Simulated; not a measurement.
**Cl2Mg (SMILES [Cl][Mg][Cl]): levels of theory compared**

Aim: a comparison of 5 runs (PBE0/STO-3G, UPBE0/STO-3G, revPBE/STO-3G, wB97X/STO-3G, UCCSD(T)/STO-3G) of Cl2Mg. 

Program for the calculation: unnamed code.

## Step 1: The molecule

Cl2Mg has 3 atoms, charge 0, and is taken as a singlet. As SMILES, `[Cl][Mg][Cl]`. 

Bond lengths: Cl1–Mg2 2.711 Å, Mg2–Cl3 2.169 Å. Angles: Cl1–Mg2–Cl3 179.9°.

## Step 2: The energy at PBE0/STO-3G (run 1)

in.yaml

```yaml
basis:
  gaussian:
    orbitals: STO-3G
crystal:
  periodic: [false, false, false]
  atoms:
    - {symbol: Cl, position_ang: [0.581535, 2.558844, 0.587685]}
    - {symbol: Mg, position_ang: [-0.005100, -0.021200, -0.004700]}
    - {symbol: Cl, position_ang: [-0.470100, -2.086400, -0.477600]}
hamiltonian:
  xc: {name: PBE0}
accuracy: high
```

On the command line:

```bash
dft run in.yaml --threads 1 --pin off --max-ram 2610MiB --events-out events.jsonl --progress --plain --runs-dir runs
```

The log of the run:

```text
Warning: RAYON_NUM_THREADS=1 ignored (pool sized by the plan → 1); use --threads N
Functional definition: PBE0
  name "PBE0"
  parameter a = 0.25
  parameter kappa = 0.804
  parameter beta = 0.06672455060314922
  exchange = (1 - a)*pbe_x(kappa = kappa, mu = beta*pi^2/3) + a*exact_x
  correlation = pbe_c(beta = beta)
448 factors; integrals over basis functions are off by at most 4.0e-8 eV
mean field evaluation 1: about -30139.0080 eV, gradient 2.5e1 eV
mean field evaluation 2: about -30137.8356 eV, gradient 3.1e1 eV
mean field evaluation 4: about -30142.2215 eV, gradient 5.0e-1 eV
mean field evaluation 8: about -30142.2737 eV, gradient 2.1e-2 eV
mean field evaluation 16: about -30142.2737 eV, gradient 1.6e-8 eV
mean field -30142.27367450 eV, -1107.7081263709 hartree, gradient 1.5e-8 eV, S^2 0.000000; 0 other end points of the search recorded, 0 dependent functions left out
reference -30142.27367580 eV, -1107.7081264189 hartree; 23, 23 occupied and 4, 4 virtual orbitals, 448 factors
Total energy: -30142.27367580 eV, -1107.7081264189 hartree
```

Run time: 1.6 s. Hardware: 1 thread of Arm Neoverse V1, shared host; peak memory 0.1 GiB.

## Step 3: The energy at UPBE0/STO-3G (run 2)

in.yaml

```yaml
basis:
  gaussian: {orbitals: STO-3G}
crystal:
  periodic: [false, false, false]
  atoms:
    - {symbol: Cl, position_ang: [0.581535, 2.558844, 0.587685]}
    - {symbol: Mg, position_ang: [-0.005100, -0.021200, -0.004700]}
    - {symbol: Cl, position_ang: [-0.470100, -2.086400, -0.477600]}
magnetization: {spin_polarized: true}
hamiltonian: {xc: {name: PBE0}}
accuracy: high
```

On the command line:

```bash
dft run in.yaml --threads 1 --pin off --max-ram 2610MiB --events-out events.jsonl --progress --plain --runs-dir runs
```

The log of the run:

```text
Warning: RAYON_NUM_THREADS=1 ignored (pool sized by the plan → 1); use --threads N
Functional definition: PBE0
  name "PBE0"
  parameter a = 0.25
  parameter kappa = 0.804
  parameter beta = 0.06672455060314922
  exchange = (1 - a)*pbe_x(kappa = kappa, mu = beta*pi^2/3) + a*exact_x
  correlation = pbe_c(beta = beta)
448 factors; integrals over basis functions are off by at most 4.0e-8 eV
mean field evaluation 1: about -30139.0080 eV, gradient 1.8e1 eV
mean field evaluation 2: about -30137.8356 eV, gradient 2.2e1 eV
mean field evaluation 4: about -30142.2215 eV, gradient 3.6e-1 eV
mean field evaluation 8: about -30142.2737 eV, gradient 1.5e-2 eV
mean field evaluation 16: about -30142.2737 eV, gradient 1.5e-8 eV
mean field -30142.27367450 eV, -1107.7081263709 hartree, gradient 1.5e-8 eV, S^2 0.000000; 0 other end points of the search recorded, 0 dependent functions left out
reference -30142.27367580 eV, -1107.7081264189 hartree; 23, 23 occupied and 4, 4 virtual orbitals, 448 factors
Total energy: -30142.27367580 eV, -1107.7081264189 hartree
```

Run time: 2.8 s. Hardware: 1 thread of Arm Neoverse V1, shared host; peak memory 0.15 GiB.

Runs 3 to 4 aren't shown in full; the table further down has their settings and results.

## Step 4: A single-point energy at UCCSD(T)/STO-3G (run 5)

molecule.yaml

```yaml
crystal:
  periodic: [false, false, false]
  atoms:
    - {symbol: Cl, position_ang: [0.581535, 2.558844, 0.587685]}
    - {symbol: Mg, position_ang: [-0.005100, -0.021200, -0.004700]}
    - {symbol: Cl, position_ang: [-0.470100, -2.086400, -0.477600]}
basis:
  gaussian:
    orbitals: STO-3G
magnetization:
  spin_polarized: true
  initial_magnetization: 0
correlation:
  method: ccsd_t
  frozen_orbitals: {Cl: 5, Mg: 1}
accuracy: high
scf:
  omitted_lower_state_checks: [cluster_reference, increment]
```

On the command line:

```bash
dft run molecule.yaml --threads 1 --pin off --max-ram 2610MiB --events-out events.jsonl --progress --plain --runs-dir runs
```

The log of the run, shortened:

```text
Warning: RAYON_NUM_THREADS=1 ignored (pool sized by the plan → 1); use --threads N
Functional definition: HF
  name "HF"
[...]
448 factors; integrals over basis functions are off by at most 4.0e-8 eV
[...]
mean field -30107.35257578 eV, -1106.4247996634 hartree, gradient 9.3e-9 eV, S^2 0.000000; 0 other end points of the search recorded, 0 dependent functions left out
11 core orbitals not correlated: weight in the atoms' cores, before any rotation towards them, 1.000 or more for the frozen orbitals, at most 0.000 for the correlated occupied ones
reference -30107.35257578 eV, -1106.4247996634 hartree; 12, 12 occupied and 4, 4 virtual orbitals, 448 factors
second order -0.91698572 eV of doubles, -0.00000000 eV of singles
cycle   1  -0.94964427 eV  change   -3.3e-2 eV  update   4.9e-2
[...]
cycle  17  -1.03455898 eV  change    1.9e-9 eV  update  9.8e-10
perturbative correction -0.04433749 eV, -0.0016293727 hartree
Total energy: -30108.43147225 eV, -1106.4644483773 hartree
Checks for a lower state left out: cluster_reference, increment
```

Wall time 0.6 s (1 thread of Arm Neoverse V1, shared host).

## Step 5: The series

```
run            level  frozen core orbitals   energy (Eh)  wall time
  1      PBE0/STO-3G                     –  -1107.708126      1.6 s
  2     UPBE0/STO-3G                     –  -1107.708126      2.8 s
  3    revPBE/STO-3G                     –  -1107.858253      1.3 s
  4     wB97X/STO-3G                     –  -1108.080721      6.6 s
  5  UCCSD(T)/STO-3G                    11  -1106.464448      0.6 s
```

## Step 6: Results

| quantity | value |
| --- | --- |
| run 5: total energy | -1106.46445 Eh |
| run 5: correlation energy (11 core orbitals frozen) | -39.6 mEh |
| run 5: (T) correction | -1.63 mEh |
| run 5: T1 diagnostic | 0.011 |

Totals of different functionals can't be ranked against each other. All runs together took 13 s, the longest 6.6 s.
